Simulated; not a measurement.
Volume per atom (Å³) in related cells

A. Cr (bcc, Im-3m), antiparallel moments
B. Fe (bcc, Im-3m), parallel moments
C. Co (hcp, P6₃/mmc), parallel moments
D. Cu (fcc, Fm-3m)
E. Mo (bcc, Im-3m)
F. Ru (hcp, P6₃/mmc)
G. Rh (fcc, Fm-3m)
H. Pd (fcc, Fm-3m)

Plane-wave PAW calculations with the program, its PAW set soft_1. Each column's cells are at rest at that level. The structures are the rest points that the relaxations reached, not proven lowest.

| system | PBE |
|---|---|
| A | 11.75 |
| B | 11.35 |
| C | 10.87 |
| D | 11.95 |
| E | 15.79 |
| F | 13.77 |
| G | 14.07 |
| H | 15.35 |

With PBE the value is lowest for C and highest for E.
